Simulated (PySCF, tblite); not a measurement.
# C₃H₄N₂S: diradical character, part 3 of 4

tblite 0.8.0 and PySCF 2.14.0. Atoms count from 0.

## 14. Diradical character: HF/def2-SVP, geometry of multiplicity 1

Job settings and geometry (Å):

```
{"job": {"kind": "bs", "xc": "HF", "basis": "def2-SVP", "rks": true, "grid": 1}, "charge": 0, "high_spin_multiplicity": 3}
C     -1.488494    -0.938262     0.274230
N     -1.509475     0.425762     0.253026
C     -0.268503     1.010496     0.150320
C      0.619912    -0.022021     0.103638
S      2.354776    -0.010249    -0.116755
N     -0.158658    -1.170540     0.174678
H     -2.376888     0.942622     0.304085
H     -0.092079     2.082298     0.119695
H      2.701884    -0.208875     1.177907
H      0.235390    -2.102021     0.142819
```

With the program's defaults for keys left out, this is: HF/def2-SVP high-spin, broken-symmetry and restricted single points, gas phase.

What it wrote:

```text
high-spin state, multiplicity 3
final grid: 88848 points
cycle   1  E = -621.6869280207  dE =  1.960e+00  |g| = 4.313e-01  |ddm| = 3.377e+00
cycle   2  E = -621.8002048740  dE = -1.133e-01  |g| = 2.971e-01  |ddm| = 1.424e+00
cycle   3  E = -621.8514251907  dE = -5.122e-02  |g| = 7.752e-02  |ddm| = 4.103e-01
cycle   4  E = -621.8687227735  dE = -1.730e-02  |g| = 4.892e-02  |ddm| = 4.997e-01
cycle   5  E = -621.8771501898  dE = -8.427e-03  |g| = 3.123e-02  |ddm| = 3.774e-01
cycle   6  E = -621.8808851879  dE = -3.735e-03  |g| = 1.389e-02  |ddm| = 3.134e-01
cycle   7  E = -621.8815254169  dE = -6.402e-04  |g| = 8.115e-03  |ddm| = 1.100e-01
cycle   8  E = -621.8817278568  dE = -2.024e-04  |g| = 4.406e-03  |ddm| = 5.480e-02
cycle   9  E = -621.8817965381  dE = -6.868e-05  |g| = 2.340e-03  |ddm| = 3.057e-02
cycle  10  E = -621.8818176186  dE = -2.108e-05  |g| = 1.105e-03  |ddm| = 1.768e-02
cycle  11  E = -621.8818222374  dE = -4.619e-06  |g| = 6.108e-04  |ddm| = 8.700e-03
cycle  12  E = -621.8818234857  dE = -1.248e-06  |g| = 3.899e-04  |ddm| = 3.747e-03
cycle  13  E = -621.8818241004  dE = -6.147e-07  |g| = 2.882e-04  |ddm| = 1.795e-03
cycle  14  E = -621.8818245018  dE = -4.013e-07  |g| = 2.295e-04  |ddm| = 1.506e-03
cycle  15  E = -621.8818248219  dE = -3.202e-07  |g| = 1.853e-04  |ddm| = 1.380e-03
cycle  16  E = -621.8818250825  dE = -2.606e-07  |g| = 1.545e-04  |ddm| = 1.275e-03
cycle  17  E = -621.8818253322  dE = -2.497e-07  |g| = 1.241e-04  |ddm| = 1.464e-03
cycle  18  E = -621.8818255333  dE = -2.011e-07  |g| = 8.463e-05  |ddm| = 1.606e-03
cycle  19  E = -621.8818256441  dE = -1.109e-07  |g| = 4.914e-05  |ddm| = 1.553e-03
cycle  20  E = -621.8818256699  dE = -2.580e-08  |g| = 2.477e-05  |ddm| = 8.135e-04
cycle  21  E = -621.8818256739  dE = -3.922e-09  |g| = 1.163e-05  |ddm| = 3.256e-04
converged SCF energy = -621.8818256739

broken-symmetry state, M_S = 0, start: spins of the second site flipped
final grid: 41984 points
cycle   1  E = -621.9673608555  dE = -1.002e-01  |g| = 1.003e-01  |ddm| = 6.362e-01
cycle   2  E = -621.9913819659  dE = -2.402e-02  |g| = 5.852e-02  |ddm| = 2.736e-01
cycle   3  E = -622.0046255514  dE = -1.324e-02  |g| = 3.452e-02  |ddm| = 2.545e-01
cycle   4  E = -622.0085827117  dE = -3.957e-03  |g| = 2.413e-02  |ddm| = 1.238e-01
cycle   5  E = -622.0118727925  dE = -3.290e-03  |g| = 1.489e-02  |ddm| = 1.567e-01
cycle   6  E = -622.0132078886  dE = -1.335e-03  |g| = 9.755e-03  |ddm| = 1.026e-01
cycle   7  E = -622.0139856957  dE = -7.778e-04  |g| = 5.685e-03  |ddm| = 9.828e-02
cycle   8  E = -622.0143327404  dE = -3.470e-04  |g| = 3.426e-03  |ddm| = 7.899e-02
cycle   9  E = -622.0144742493  dE = -1.415e-04  |g| = 2.079e-03  |ddm| = 6.365e-02
cycle  10  E = -622.0145051060  dE = -3.086e-05  |g| = 8.410e-04  |ddm| = 3.654e-02
cycle  11  E = -622.0145075412  dE = -2.435e-06  |g| = 3.224e-04  |ddm| = 7.916e-03
cycle  12  E = -622.0145077010  dE = -1.598e-07  |g| = 1.911e-04  |ddm| = 1.071e-03
cycle  13  E = -622.0145078088  dE = -1.078e-07  |g| = 1.010e-04  |ddm| = 9.036e-04
cycle  14  E = -622.0145078354  dE = -2.662e-08  |g| = 6.062e-05  |ddm| = 3.774e-04
cycle  15  E = -622.0145078449  dE = -9.549e-09  |g| = 3.911e-05  |ddm| = 2.657e-04
converged SCF energy = -622.0145078449

<S^2> high spin = 2.0277, broken symmetry = 0.0000
E(HS) - E(BS) = 29120.37 cm-1
J_noodleman = -29120.37 cm-1
J_unprojected = -14560.19 cm-1
J_yamaguchi = -14361.01 cm-1

restricted closed-shell singlet
final grid: 41984 points
cycle   1  E = -622.0126833766  dE = -1.099e-02  |g| = 5.305e-02  |ddm| = 2.840e-01
cycle   2  E = -622.0140888587  dE = -1.405e-03  |g| = 2.346e-02  |ddm| = 8.675e-02
cycle   3  E = -622.0143735604  dE = -2.847e-04  |g| = 1.138e-02  |ddm| = 3.631e-02
cycle   4  E = -622.0144915499  dE = -1.180e-04  |g| = 4.037e-03  |ddm| = 3.092e-02
cycle   5  E = -622.0145049329  dE = -1.338e-05  |g| = 2.046e-03  |ddm| = 9.970e-03
cycle   6  E = -622.0145077741  dE = -2.841e-06  |g| = 3.995e-04  |ddm| = 6.411e-03
cycle   7  E = -622.0145078458  dE = -7.171e-08  |g| = 1.500e-04  |ddm| = 9.911e-04
cycle   8  E = -622.0145078556  dE = -9.812e-09  |g| = 2.699e-05  |ddm| = 2.852e-04
converged SCF energy = -622.0145078556
```

It took 4.7 s on 1 thread of Arm Neoverse N1, shared host; peak memory 0.55 GiB.

The broken-symmetry state collapsed to a closed shell, so its J has no meaning.

In short:

| quantity | value |
| --- | --- |
| closed shell less high spin | -83.3 kcal/mol |

## 15. Diradical character: PBE/def2-SVP, geometry of multiplicity 1

The job, as its differences from that of step 14:

```diff
@@ -1,2 +1,2 @@
-{"job": {"kind": "bs", "xc": "HF", "basis": "def2-SVP", "rks": true, "grid": 1}, "charge": 0, "high_spin_multiplicity": 3}
+{"job": {"kind": "bs", "xc": "PBE", "basis": "def2-SVP", "rks": true, "grid": 1}, "charge": 0, "high_spin_multiplicity": 3}
 C     -1.488494    -0.938262     0.274230
```

Method: PBE/def2-SVP high-spin, broken-symmetry and restricted single points, gas phase.

What it wrote:

```text
high-spin state, multiplicity 3
final grid: 41984 points
cycle   1  E = -623.4729031299  dE = -4.898e-02  |g| = 1.184e-01  |ddm| = 1.036e+00
cycle   2  E = -623.4582413944  dE =  1.466e-02  |g| = 2.064e-01  |ddm| = 5.373e-01
cycle   3  E = -623.4141504088  dE =  4.409e-02  |g| = 3.120e-01  |ddm| = 1.110e+00
cycle   4  E = -623.4717868469  dE = -5.764e-02  |g| = 1.296e-01  |ddm| = 5.470e-01
cycle   5  E = -623.4682134939  dE =  3.573e-03  |g| = 1.454e-01  |ddm| = 1.783e-01
cycle   6  E = -623.4724159646  dE = -4.202e-03  |g| = 1.239e-01  |ddm| = 6.310e-02
cycle   7  E = -623.4778940857  dE = -5.478e-03  |g| = 8.474e-02  |ddm| = 1.272e-01
cycle   8  E = -623.4788683382  dE = -9.743e-04  |g| = 7.596e-02  |ddm| = 8.326e-02
cycle   9  E = -623.4815309416  dE = -2.663e-03  |g| = 4.358e-02  |ddm| = 1.097e-01
cycle  10  E = -623.4827090035  dE = -1.178e-03  |g| = 1.247e-02  |ddm| = 1.326e-01
[... 15 cycles left out ...]
cycle  26  E = -623.4828981103  dE = -6.047e-06  |g| = 3.700e-03  |ddm| = 3.872e-02
cycle  27  E = -623.4828998121  dE = -1.702e-06  |g| = 7.688e-03  |ddm| = 1.237e-01
cycle  28  E = -623.4828941595  dE =  5.653e-06  |g| = 3.644e-03  |ddm| = 1.423e-01
cycle  29  E = -623.4828877957  dE =  6.364e-06  |g| = 3.659e-03  |ddm| = 2.905e-02
cycle  30  E = -623.4828931192  dE = -5.324e-06  |g| = 3.565e-03  |ddm| = 2.220e-02
cycle  31  E = -623.4828889461  dE =  4.173e-06  |g| = 3.157e-03  |ddm| = 2.960e-02
cycle  32  E = -623.4828719500  dE =  1.700e-05  |g| = 3.330e-03  |ddm| = 7.271e-02
cycle  33  E = -623.4828795460  dE = -7.596e-06  |g| = 3.214e-03  |ddm| = 3.055e-02
cycle  34  E = -623.4828886527  dE = -9.107e-06  |g| = 3.191e-03  |ddm| = 4.101e-02
cycle  35  E = -623.4828941528  dE = -5.500e-06  |g| = 4.822e-03  |ddm| = 7.266e-02
SCF not converged, last energy = -623.4828941528
restart with level shift 0.3
final grid: 41984 points
cycle   1  E = -623.4692895185  dE = -4.536e-02  |g| = 6.737e-02  |ddm| = 5.463e-01
cycle   2  E = -623.4748390928  dE = -5.550e-03  |g| = 3.554e-02  |ddm| = 2.102e-01
cycle   3  E = -623.4768977056  dE = -2.059e-03  |g| = 1.913e-02  |ddm| = 1.123e-01
cycle   4  E = -623.4777938124  dE = -8.961e-04  |g| = 1.321e-02  |ddm| = 8.451e-02
cycle   5  E = -623.4783263159  dE = -5.325e-04  |g| = 8.674e-03  |ddm| = 7.008e-02
cycle   6  E = -623.4786553215  dE = -3.290e-04  |g| = 7.530e-03  |ddm| = 5.748e-02
cycle   7  E = -623.4788811949  dE = -2.259e-04  |g| = 5.831e-03  |ddm| = 4.763e-02
cycle   8  E = -623.4790363466  dE = -1.552e-04  |g| = 5.058e-03  |ddm| = 3.892e-02
cycle   9  E = -623.4791507485  dE = -1.144e-04  |g| = 4.604e-03  |ddm| = 3.252e-02
cycle  10  E = -623.4792399505  dE = -8.920e-05  |g| = 3.927e-03  |ddm| = 2.737e-02
...
cycle  60  E = -623.4823172541  dE = -3.467e-05  |g| = 3.369e-03  |ddm| = 1.341e-02
cycle  61  E = -623.4823502932  dE = -3.304e-05  |g| = 3.368e-03  |ddm| = 1.221e-02
cycle  62  E = -623.4823714895  dE = -2.120e-05  |g| = 5.500e-03  |ddm| = 1.496e-02
cycle  63  E = -623.4824003757  dE = -2.889e-05  |g| = 5.384e-03  |ddm| = 1.166e-02
cycle  64  E = -623.4824254101  dE = -2.503e-05  |g| = 5.742e-03  |ddm| = 1.171e-02
cycle  65  E = -623.4824645286  dE = -3.912e-05  |g| = 2.110e-03  |ddm| = 1.204e-02
cycle  66  E = -623.4824879023  dE = -2.337e-05  |g| = 1.939e-03  |ddm| = 9.536e-03
cycle  67  E = -623.4824939107  dE = -6.008e-06  |g| = 6.023e-03  |ddm| = 1.763e-02
cycle  68  E = -623.4824697266  dE =  2.418e-05  |g| = 1.091e-02  |ddm| = 1.871e-02
cycle  69  E = -623.4824935195  dE = -2.379e-05  |g| = 1.028e-02  |ddm| = 1.088e-02
cycle  70  E = -623.4825227734  dE = -2.925e-05  |g| = 9.089e-03  |ddm| = 9.330e-03
SCF not converged, last energy = -623.4825227734

broken-symmetry state, M_S = 0, start: spins of the second site flipped
final grid: 41984 points
cycle   1  E = -623.6268255596  dE = -1.535e-01  |g| = 1.393e-01  |ddm| = 1.712e+00
cycle   2  E = -623.5961408821  dE =  3.068e-02  |g| = 2.769e-01  |ddm| = 7.972e-01
cycle   3  E = -623.6404897839  dE = -4.435e-02  |g| = 3.771e-02  |ddm| = 5.310e-01
cycle   4  E = -623.6410247209  dE = -5.349e-04  |g| = 2.720e-02  |ddm| = 7.204e-02
cycle   5  E = -623.6414062695  dE = -3.815e-04  |g| = 1.250e-02  |ddm| = 4.164e-02
cycle   6  E = -623.6415071880  dE = -1.009e-04  |g| = 5.309e-03  |ddm| = 2.241e-02
cycle   7  E = -623.6415279442  dE = -2.076e-05  |g| = 1.878e-03  |ddm| = 1.163e-02
cycle   8  E = -623.6415301610  dE = -2.217e-06  |g| = 7.898e-04  |ddm| = 3.772e-03
cycle   9  E = -623.6415304011  dE = -2.401e-07  |g| = 3.786e-04  |ddm| = 1.033e-03
cycle  10  E = -623.6415304791  dE = -7.803e-08  |g| = 7.462e-05  |ddm| = 6.096e-04
cycle  11  E = -623.6415304822  dE = -3.112e-09  |g| = 3.902e-05  |ddm| = 1.470e-04
converged SCF energy = -623.6415304822

<S^2> high spin = 2.0142, broken symmetry = 0.0000
E(HS) - E(BS) = 34898.16 cm-1
J_noodleman = -34898.16 cm-1
J_unprojected = -17449.08 cm-1
J_yamaguchi = -17326.44 cm-1

restricted closed-shell singlet
final grid: 41984 points
cycle   1  E = -623.5523706603  dE =  6.798e-02  |g| = 5.502e-01  |ddm| = 1.555e+00
cycle   2  E = -623.0429476899  dE =  5.094e-01  |g| = 1.478e+00  |ddm| = 2.608e+00
cycle   3  E = -623.6396348879  dE = -5.967e-01  |g| = 7.715e-02  |ddm| = 1.577e+00
cycle   4  E = -623.6398221963  dE = -1.873e-04  |g| = 7.613e-02  |ddm| = 2.257e-01
cycle   5  E = -623.6413723176  dE = -1.550e-03  |g| = 2.425e-02  |ddm| = 1.097e-01
cycle   6  E = -623.6415128954  dE = -1.406e-04  |g| = 8.236e-03  |ddm| = 3.312e-02
cycle   7  E = -623.6415297075  dE = -1.681e-05  |g| = 1.727e-03  |ddm| = 9.869e-03
cycle   8  E = -623.6415303869  dE = -6.795e-07  |g| = 6.357e-04  |ddm| = 2.210e-03
cycle   9  E = -623.6415304733  dE = -8.632e-08  |g| = 1.855e-04  |ddm| = 7.747e-04
cycle  10  E = -623.6415304829  dE = -9.680e-09  |g| = 2.959e-05  |ddm| = 3.131e-04
converged SCF energy = -623.6415304829
```

Run time: 95 s. Hardware: 1 thread of Arm Neoverse N1, shared host; peak memory 0.55 GiB.

Diagnosis: the SCF of the high-spin state did not converge, so J is no result here.

## 16. Diradical character: M06/def2-SVP, geometry of multiplicity 1

The job, as its differences from that of step 15:

```diff
@@ -1,2 +1,2 @@
-{"job": {"kind": "bs", "xc": "PBE", "basis": "def2-SVP", "rks": true, "grid": 1}, "charge": 0, "high_spin_multiplicity": 3}
+{"job": {"kind": "bs", "xc": "M06", "basis": "def2-SVP", "rks": true, "grid": 2}, "charge": 0, "high_spin_multiplicity": 3}
 C     -1.488494    -0.938262     0.274230
```

With the program's defaults for keys left out, this is: M06/def2-SVP high-spin, broken-symmetry and restricted single points, gas phase.

What it wrote:

```text
high-spin state, multiplicity 3
final grid: 88848 points
cycle   1  E = -623.7419326874  dE = -3.763e-02  |g| = 6.549e-02  |ddm| = 6.672e-01
cycle   2  E = -623.7432319796  dE = -1.299e-03  |g| = 5.969e-02  |ddm| = 2.406e-01
cycle   3  E = -623.7451473468  dE = -1.915e-03  |g| = 1.745e-02  |ddm| = 1.037e-01
cycle   4  E = -623.7453518054  dE = -2.045e-04  |g| = 9.155e-03  |ddm| = 5.465e-02
cycle   5  E = -623.7454298859  dE = -7.808e-05  |g| = 3.162e-03  |ddm| = 2.550e-02
cycle   6  E = -623.7454414233  dE = -1.154e-05  |g| = 1.219e-03  |ddm| = 9.582e-03
cycle   7  E = -623.7454462172  dE = -4.794e-06  |g| = 7.946e-04  |ddm| = 8.634e-03
cycle   8  E = -623.7454478558  dE = -1.639e-06  |g| = 4.399e-04  |ddm| = 3.575e-03
cycle   9  E = -623.7454490498  dE = -1.194e-06  |g| = 3.146e-04  |ddm| = 3.243e-03
cycle  10  E = -623.7454502444  dE = -1.195e-06  |g| = 2.418e-04  |ddm| = 3.842e-03
cycle  11  E = -623.7454513404  dE = -1.096e-06  |g| = 1.650e-04  |ddm| = 5.029e-03
cycle  12  E = -623.7454518700  dE = -5.296e-07  |g| = 1.121e-04  |ddm| = 4.858e-03
cycle  13  E = -623.7454519372  dE = -6.717e-08  |g| = 5.402e-05  |ddm| = 1.600e-03
cycle  14  E = -623.7454519476  dE = -1.040e-08  |g| = 2.700e-05  |ddm| = 5.840e-04
cycle  15  E = -623.7454519491  dE = -1.520e-09  |g| = 1.319e-05  |ddm| = 2.136e-04
converged SCF energy = -623.7454519491

broken-symmetry state, M_S = 0, start: spins of the second site flipped
final grid: 88848 points
cycle   1  E = -623.8830648113  dE = -1.434e-01  |g| = 8.787e-02  |ddm| = 1.133e+00
cycle   2  E = -623.8969669257  dE = -1.390e-02  |g| = 8.365e-02  |ddm| = 3.441e-01
cycle   3  E = -623.9024096937  dE = -5.443e-03  |g| = 3.415e-02  |ddm| = 1.495e-01
cycle   4  E = -623.9056745676  dE = -3.265e-03  |g| = 2.052e-02  |ddm| = 1.308e-01
cycle   5  E = -623.9066445441  dE = -9.700e-04  |g| = 9.455e-03  |ddm| = 7.846e-02
cycle   6  E = -623.9068250081  dE = -1.805e-04  |g| = 4.089e-03  |ddm| = 4.033e-02
cycle   7  E = -623.9068360587  dE = -1.105e-05  |g| = 2.643e-03  |ddm| = 8.983e-03
cycle   8  E = -623.9068393869  dE = -3.328e-06  |g| = 8.444e-04  |ddm| = 3.529e-03
cycle   9  E = -623.9068397458  dE = -3.589e-07  |g| = 3.382e-04  |ddm| = 1.336e-03
cycle  10  E = -623.9068398087  dE = -6.287e-08  |g| = 1.123e-04  |ddm| = 4.362e-04
cycle  11  E = -623.9068398182  dE = -9.451e-09  |g| = 4.075e-05  |ddm| = 2.203e-04
converged SCF energy = -623.9068398182

<S^2> high spin = 2.0093, broken symmetry = 0.0000
E(HS) - E(BS) = 35420.54 cm-1
J_noodleman = -35420.54 cm-1
J_unprojected = -17710.27 cm-1
J_yamaguchi = -17627.95 cm-1

restricted closed-shell singlet
final grid: 88848 points
cycle   1  E = -623.9018540489  dE = -1.006e-03  |g| = 1.345e-01  |ddm| = 4.082e-01
cycle   2  E = -623.8970876480  dE =  4.766e-03  |g| = 1.920e-01  |ddm| = 4.478e-01
cycle   3  E = -623.9067074519  dE = -9.620e-03  |g| = 2.302e-02  |ddm| = 2.573e-01
cycle   4  E = -623.9068335240  dE = -1.261e-04  |g| = 4.848e-03  |ddm| = 2.737e-02
cycle   5  E = -623.9068383256  dE = -4.802e-06  |g| = 2.386e-03  |ddm| = 7.198e-03
cycle   6  E = -623.9068397382  dE = -1.413e-06  |g| = 4.824e-04  |ddm| = 2.896e-03
cycle   7  E = -623.9068398125  dE = -7.426e-08  |g| = 1.589e-04  |ddm| = 9.313e-04
cycle   8  E = -623.9068398185  dE = -6.010e-09  |g| = 6.734e-05  |ddm| = 2.518e-04
converged SCF energy = -623.9068398185
```

Wall time 58 s (1 thread of Arm Neoverse N1, shared host); peak memory 0.55 GiB.

The broken-symmetry state collapsed to a closed shell, so its J has no meaning.

Key values:

| quantity | value |
| --- | --- |
| closed shell less high spin | -101.3 kcal/mol |

## 17. Diradical character: CASSCF and SC-NEVPT2/6-31G* (2,2), geometry of multiplicity 1

The job, as its differences from that of step 16:

```diff
@@ -1,2 +1,2 @@
-{"job": {"kind": "bs", "xc": "M06", "basis": "def2-SVP", "rks": true, "grid": 2}, "charge": 0, "high_spin_multiplicity": 3}
+{"job": {"kind": "cas", "basis": "6-31G*", "active": "natural", "max": 8, "x2c": false, "fc": false}, "charge": 0, "high_spin_multiplicity": 3}
 C     -1.488494    -0.938262     0.274230
```

Level: CASSCF and SC-NEVPT2/6-31G* spin states, gas phase.

What it wrote:

```text
start orbitals: natural orbitals of the high-spin HF determinant (converged)
active space: 2 electrons in 2 orbitals, 25 closed; orbitals optimised for multiplicities 3 1
macro   0  E = -622.2125868937  dE =  0.000e+00  |g| = 1.264e-01
macro   1  E = -622.2148795845  dE = -2.293e-03  |g| = 4.084e-02
macro   2  E = -622.2151717540  dE = -2.922e-04  |g| = 1.505e-02
macro   3  E = -622.2151973528  dE = -2.560e-05  |g| = 5.240e-03
macro   4  E = -622.2152026283  dE = -5.276e-06  |g| = 2.067e-03
macro   5  E = -622.2152031603  dE = -5.320e-07  |g| = 6.725e-04
macro   6  E = -622.2152032570  dE = -9.672e-08  |g| = 2.367e-04
CASSCF converged, mean energy = -622.2152032570
2S+1 = 3  root 0  E(CAS) = -622.13422960  E(NEVPT2) = -622.92101641  occupations 1.000 1.000
2S+1 = 1  root 0  E(CAS) = -622.29617691  E(NEVPT2) = -623.10043355  occupations 1.922 0.078
2S+1 = 1  root 1  E(CAS) = -621.91765251  E(NEVPT2) = -622.84498343  occupations 1.107 0.893
2S+1 = 1  root 2  E(CAS) = -621.73555026  E(NEVPT2) = -622.69648357  occupations 1.924 0.076
D(spin-spin) = -0.3359 cm-1, E/D = 0.055
D(spin-orbit) = 0.0000 cm-1, D(total) = -0.3359 cm-1, E/D = 0.055
```

It took 7.6 s on 1 thread of Arm Neoverse N1, shared host; peak memory 0.55 GiB.

From this job:

| quantity | value |
| --- | --- |
| low less high spin (NEVPT2) | -112.6 kcal/mol |
| diradical index y0 | 0.08 |
| zero-field D | -0.336 cm⁻¹ |

(Part 3 of 4 ends here.)
